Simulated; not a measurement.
A made-up structure of C3H5N, closed shell:

```
9
angstrom
C -0.1942 1.3848 -0.5701
C 0.0400 0.3877 0.2780
C 0.0222 -1.0129 -0.1324
N 0.2335 -2.0272 0.5991
H -0.4113 1.1888 -1.6155
H -0.1772 2.4212 -0.2556
H 0.2781 -3.0461 0.6170
H -0.1992 -1.1916 -1.1895
H 0.4291 -1.7409 1.5611
```

It is relaxed with PBE-D4/def2-SVP and then PBE0-D4/def2-TZVP. Atoms count as bonded within 1.22 times the sum of their covalent radii (H–H: 0.88 Å). The end point is not checked to be a true minimum.

(1) Does its bonding change? (Judge from chemistry; the calculation decides.)

## Answers

(1) Computed: No: no bond forms or breaks.

Where it ends: The first stage lowers the energy by 2.33 eV in 23 steps. It ends as C₃H₅N (C=C=CN):
C1  (0.020, 1.397, -0.619)
C2  (-0.164, 0.126, -0.406)
C3  (-0.392, -1.140, -0.174)
N4  (0.162, -1.915, 0.850)
H5  (0.755, 1.756, -1.335)
H6  (-0.556, 2.154, -0.091)
H7  (0.357, -2.864, 0.569)
H8  (-1.132, -1.656, -0.781)
H9  (0.972, -1.494, 1.280)
(Å)

For scale, one of the runs: PBE0-D4/def2-TZVP relaxation, 154 basis functions, launched by `dft run in.yaml --threads 2 --pin off --events-out ev --progress --plain --max-ram 4352MiB`. Hardware: 2 CPU threads of an Intel Xeon Platinum 8259CL, shared host. Wall time about 45 s.
